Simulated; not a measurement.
Compare A (`ClC1=CCC1`) with its isomer B (`CC1(Cl)C=C1`).

Calculated with an electronic-structure code (gas phase, PBE0-D4/def2-TZVP geometries, no zero-point term in ΔE). CCSD(T)/CBS is the MP2 limit (def2-TZVPP, def2-QZVPP) plus CCSD(T) − MP2 in def2-TZVPP, frozen cores. DFT in def2-TZVPP. B3LYP here is the variant with VWN-RPA as its local correlation; programs differ in this.

(1) Which is lower in electronic energy at CCSD(T)/CBS, and by how much? (Estimate.)

(2) Give E(B) − E(A) in kJ/mol with ωB97M-V, B3LYP-D4, LDA (SPW92), B3LYP, BLYP-D4, CCSD/def2-TZVPP, CCSD(T)/def2-TZVPP. (An estimate is asked.)

(3) Does the order hold for the free energy at 298.15 K (harmonic terms from PBE0-D4)? (Best estimate.)

Largest T1 diagnostic: 0.010.

Answers

(1) The calculation gave: A, by 86.0 kJ/mol.

(2) Computed: ωB97M-V 83.9, B3LYP-D4 83.2, LDA (SPW92) 94.0, B3LYP 83.7, BLYP-D4 80.5, CCSD/def2-TZVPP 89.9, CCSD(T)/def2-TZVPP 89.9. None reverses the order clearly.

(3) The program gave: Yes: G(B) − G(A) = +77.7 kJ/mol.

From BLYP to BHLYP (50 % exact exchange), in def2-TZVPP and without D4, E(B) − E(A) moves by +5.5 kJ/mol. Leaving LDA and LC-ωPBE aside and taking each functional with its dispersion term where it has one, the values, not all of them listed here, spread over 11.1 kJ/mol, from BLYP-D4 to PBE-QIDH. LDA lies +6.0 kJ/mol from PBE without D4.

Wall-clock times of runs on species here (10 atoms): BLYP-D4/def2-TZVPP single point (2 runs), 2.1 to 2.3 s each; B3LYP-D4/def2-TZVPP single point (2 runs), 4.2 to 4.4 s each; PBE0-D4/def2-TZVP relaxation (2 runs), 20 to 21 s each; PBE0-D4/def2-TZVP vibrational analysis (2 runs), 2.1 to 2.4 min each. They ran on 4 threads of Arm Neoverse V1 or virtual AMD Turin. The hosts were shared, so the times are rough. The program was a development build.
